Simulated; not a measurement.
The input, for the program:

```yaml
crystal:
  periodic: [false, false, false]
  atoms:
    - {symbol: C, position_ang: [0.000000, 0.000000, 0.000000]}
    - {symbol: H, position_ang: [0.000000, 0.000000, 2.414000]}
basis:
  gaussian: {orbitals: cc-pVTZ}
magnetization: {spin_polarized: true, initial_magnetization: 1}
hamiltonian: {xc: {name: B3LYP}}
```

```sh
$ dft run in.yaml --threads 1 --pin off --events-out ev --progress --plain --max-ram 2393MiB
```

Log:

```
224 factors; their error is unknown
mean field evaluation 1: about -1043.0228 eV, gradient 7.1e0 eV
mean field evaluation 2: about -1038.4325 eV, gradient 2.1e1 eV
mean field evaluation 4: about -1043.6798 eV, gradient 1.1e0 eV
mean field evaluation 8: about -1043.5744 eV, gradient 4.2e-2 eV
mean field evaluation 16: about -1044.1774 eV, gradient 1.6e-5 eV
mean field evaluation 32: about -1044.1774 eV, gradient 2.7e-4 eV
mean field evaluation 64: about -1043.3940 eV, gradient 1.4e0 eV
mean field -1044.17742741 eV, -38.3728126885 hartree, gradient 7.6e-6 eV, S^2 1.477031; 8 other end points of the search recorded, 0 dependent functions left out
reference -1044.17760251 eV, -38.3728191234 hartree; 4, 3 occupied and 40, 41 virtual orbitals, 224 factors
Total energy: -1044.17760251 eV, -38.3728191234 hartree
```

Ran on 1 thread of Arm Neoverse V1, shared host: 1.8 s wall, 0.07 GiB peak host memory.
